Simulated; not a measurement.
Molecule: C4H8N, net charge 0, doublet state. It need not be the lowest isomer of its formula. SMILES: NC1[CH]CC1
Structure (B3LYP-D3(BJ)/def2-TZVP minimum search):
```xyz
13

C     -1.5536     0.1847     0.2026
C     -0.5617    -0.9015     0.4754
C      0.6335    -0.0195     0.2835
C     -0.3508     1.1083    -0.1584
N      1.5926    -0.4509    -0.7363
H     -2.1346     0.5148     1.0720
H     -2.2673    -0.0037    -0.6064
H     -0.6602    -1.9509     0.7207
H      1.1252     0.2287     1.2400
H     -0.2828     2.0423     0.3981
H     -0.2677     1.3085    -1.2248
H      1.9355    -1.3807    -0.5196
H      2.3995     0.1650    -0.7441
```
Charge 0, spin multiplicity 2.


Property: enthalpy of formation at 298 K (from the atomisation energy, B3LYP-D3(BJ)/def2-TZVP harmonic zero-point and thermal terms from the program, and the atoms' enthalpies of formation in the G2/97 table; no spin-orbit terms, and no core term in the frozen-core levels), in kcal/mol. Valence correlation only, unless marked. Open shells are spin-unrestricted. No spin-orbit coupling. No relativistic terms. The coupled-cluster limit lacks core correlation, which all-electron functionals hold. Basis-set limits of correlation are two-point, X^-3; Hartree-Fock from the larger set. The bracket is a focal-point correction in the basis named.

```
level                            program  enthalpy of formation at 298 K (kcal/mol)
------------------------  --------------  -----------------------------------------
BLYP-D4/def2-TZVPD       unnamed + dftd4                                       60.3
PBE0/def2-SVP                    unnamed                                       37.5
r2SCAN0/def2-TZVPD               unnamed                                       72.0
B2PLYP-D3(BJ)/def2-TZVPD  unnamed + dftd3                                       71.2
```

Question: What does RI-MP2/CBS(cc-pVTZ,cc-pVQZ)+[CCSD(T)-MP2]/cc-pVTZ give?

Answer: 62.3 kcal/mol, so B2PLYP-D3(BJ)/def2-TZVPD differs from it by 8.9 kcal/mol.
